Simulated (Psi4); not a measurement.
# CH3NaS (SMILES C[S][Na]) at CCSD/def2-SVPD

Aim: the vertical ionisation energy of CH3NaS at CCSD/def2-SVPD, from 2 runs. 

The results are computed with Psi4 1.11.

2 further runs of the same task are left out: 2 set aside as unsound or not needed.

### Step 1. The structure to begin with

CH3NaS: 6 atoms, total charge 0, spin state singlet. As SMILES, `C[S][Na]`. Geometry: relaxed at PBE0-D4/def2-TZVP.

Bond lengths: C1–S2 1.822 Å, S2–Na3 2.478 Å, C1–H4 1.092 Å, C1–H5 1.092 Å, C1–H6 1.092 Å. Angles: C1–S2–Na3 107.5°, S2–C1–H4 108.5°, S2–C1–H5 112.2°, S2–C1–H6 112.2°, H4–C1–H5 107.6°, H4–C1–H6 107.6°, H5–C1–H6 108.6°.

### Step 2. The energy at CCSD/def2-SVPD

calc.dat

```
memory 1.6 GB

molecule mol {
  0 1
  C     -0.413100     0.331700    -0.391900
  S     -0.168900    -1.222400     0.527100
  Na     2.035300    -1.083000     1.651500
  H     -1.385700     0.292700    -0.886900
  H      0.344900     0.476700    -1.165000
  H     -0.412500     1.204300     0.265200
  units angstrom
  symmetry c1
  no_reorient
  no_com
}

set puream true
set e_convergence 1e-09
set d_convergence 1e-08
set scf_type pk
set num_frozen_docc 7

result, w = energy("ccsd/def2-SVPD", return_wfn=True)
```

Started as:

```console
$ psi4 calc.dat calc.out -n 1
```

calc.out:

```text
[...]
  Running in c1 symmetry.
[...]
  Nuclear repulsion =  100.027039278188269
[...]
  Multiplicity = 1
[...]
  Nalpha       = 18
  Nbeta        = 18
[...]
    Number of basis functions: 89
[...]
   @RHF iter   1:  -598.72993063399372   -5.48059e-01   3.72591e-03 DIIS/ADIIS
[...]
   @RHF iter  12:  -598.81501522949577   -3.06954e-12   2.41444e-09 DIIS
[...]
    Orbital Energies [Eh]
    ---------------------
    Doubly Occupied:
       1A    -91.810625     2A    -40.496587     3A    -11.207860
       4A     -8.842474     5A     -6.531037     6A     -6.528777
       7A     -6.528167     8A     -2.820238     9A     -1.544170
      10A     -1.543714    11A     -1.542513    12A     -0.941239
      13A     -0.750021    14A     -0.530835    15A     -0.529478
      16A     -0.410796    17A     -0.279325    18A     -0.264806
[...]
  @RHF Final Energy:  -598.81501522949577
   => Energetics <=
    Nuclear Repulsion Energy =            100.0270392781882691
    One-Electron Energy =               -1031.4787850477089250
    Two-Electron Energy =                 332.6367305400249279
    Total Energy =                       -598.8150152294957707
[...]
 Multipole Moments:
 ------------------------------------------------------------------------------------
     Multipole            Electronic (a.u.)      Nuclear  (a.u.)        Total (a.u.)
 ------------------------------------------------------------------------------------
 L = 1.  Multiply by 2.5417464519 to convert [e a0] to [Debye]
 Dipole X            :        -26.6221015           29.7707454            3.1486439
 Dipole Y            :         52.4534709          -51.9816414            0.4718295
 Dipole Z            :        -40.9787575           42.4470282            1.4682707
 Magnitude           :                                                    3.5060519
[...]
      * MP2 total energy                      = -599.121812349259812
[...]
      * CCSD total energy                     = -599.150939380502905
[...]
```

It took 24 s on 1 thread of Intel Xeon Platinum 8259CL at 2.50GHz (Skylake/Cascade Lake), shared host; peak memory 0.58 GiB.

### Step 3. The doublet cation

ch3nas.xyz

```xyz
6
CH3NaS
C     -0.413100     0.331700    -0.391900
S     -0.168900    -1.222400     0.527100
Na     2.035300    -1.083000     1.651500
H     -1.385700     0.292700    -0.886900
H      0.344900     0.476700    -1.165000
H     -0.412500     1.204300     0.265200
```

calc.py

```python
import psi4

psi4.set_memory(1600000000)
psi4.set_num_threads(1)
psi4.set_output_file('ch3nas.out', False)

with open('ch3nas.xyz') as f:
    atoms = ''.join(f.readlines()[2:])
m = psi4.geometry('1 2\n' + atoms + 'symmetry c1\nno_reorient\nno_com')

psi4.set_options({
    'basis': 'def2-SVPD',
    'reference': 'uhf',
    'puream': True,
    'e_convergence': 1e-09,
    'd_convergence': 1e-08,
    'scf_type': 'pk',
    'num_frozen_docc': 7,
    'maxiter': 200,
})

E = psi4.energy('ccsd', molecule=m)
print('E =', round(E, 9))
```

Started as:

```console
$ python calc.py
```

ch3nas.out:

```text
[...]
  Running in c1 symmetry.
[...]
  Nuclear repulsion =  100.027039278188269
[...]
  Multiplicity = 2
[...]
  Nalpha       = 18
  Nbeta        = 17
[...]
    Number of basis functions: 89
[...]
   @UHF iter   1:  -598.55788121082901   -3.76010e-01   2.34830e-03 DIIS/ADIIS
[...]
   @UHF iter  18:  -598.60489316798532   -3.75167e-12   4.83500e-09 DIIS
[...]
   @S^2 Observed:                7.615028162E-01
[...]
    Orbital Energies [Eh]
    ---------------------
    Alpha Occupied:
       1A    -92.132333     2A    -40.698032     3A    -11.432043
       4A     -9.165013     5A     -6.866339     6A     -6.848766
       7A     -6.846410     8A     -3.018746     9A     -1.743281
      10A     -1.742852    11A     -1.742732    12A     -1.217945
      13A     -1.032681    14A     -0.768702    15A     -0.754865
      16A     -0.681437    17A     -0.617885    18A     -0.571916
    Alpha Virtual:
      19A     -0.140747    20A     -0.094057    21A     -0.090684
      22A     -0.071199    23A     -0.026891    24A     -0.018521
      25A     -0.012415    26A     -0.012085    27A      0.004456
[...]
  @UHF Final Energy:  -598.60489316798532
   => Energetics <=
    Nuclear Repulsion Energy =            100.0270392781882691
    One-Electron Energy =               -1022.3499767476025681
    Two-Electron Energy =                 323.7180443014290177
    Total Energy =                       -598.6048931679853240
  UHF NO Occupations:
  HONO-2 :   16  A 1.9995162
  HONO-1 :   17  A 1.9952317
[...]
 Multipole Moments:
 ------------------------------------------------------------------------------------
     Multipole            Electronic (a.u.)      Nuclear  (a.u.)        Total (a.u.)
 ------------------------------------------------------------------------------------
 L = 1.  Multiply by 2.5417464519 to convert [e a0] to [Debye]
 Dipole X            :        -26.6735415           29.7707454            3.0972038
 Dipole Y            :         50.7325829          -51.9816414           -1.2490585
 Dipole Z            :        -40.1361626           42.4470282            2.3108656
 Magnitude           :                                                    4.0611475
[...]
      * MP2 total energy                      = -598.873364710708074
[...]
      * CCSD total energy                     = -598.907894567036351
```

Standard output:

```text
E = -598.907894567
```

Run time: 68 s. Hardware: 1 thread of Intel Xeon Platinum 8259CL at 2.50GHz (Skylake/Cascade Lake), shared host; peak memory 0.6 GiB.

### Step 4. Summary of results

Level: CCSD/def2-SVPD, 7 core orbitals frozen.

| quantity | value |
| --- | --- |
| singlet CH3NaS: total energy | -599.15094 Eh |
| singlet CH3NaS: HOMO energy (Hartree–Fock orbitals) | -7.21 eV |
| singlet CH3NaS: LUMO energy (Hartree–Fock orbitals) | -0.36 eV |
| singlet CH3NaS: HOMO–LUMO gap (Hartree–Fock orbitals) | 6.84 eV |
| singlet CH3NaS: correlation energy (7 core orbitals frozen) | -335.9 mEh |
| singlet CH3NaS: T1 diagnostic | 0.010 |
| doublet cation: total energy | -598.90789 Eh |
| doublet cation: HOMO energy (Hartree–Fock orbitals) (highest over α and β) | -14.98 eV |
| doublet cation: LUMO energy (Hartree–Fock orbitals) (lowest over α and β) | -4.58 eV |
| doublet cation: correlation energy (7 core orbitals frozen) | -303.0 mEh |
| doublet cation: ⟨S²⟩ of the reference determinant | 0.762 |
| doublet cation: T1 diagnostic | 0.014 |
| vertical ionisation energy (to the doublet cation) | 6.614 eV |

**Reading.** The vertical ionisation energy comes to 6.61 eV (153 kcal/mol).
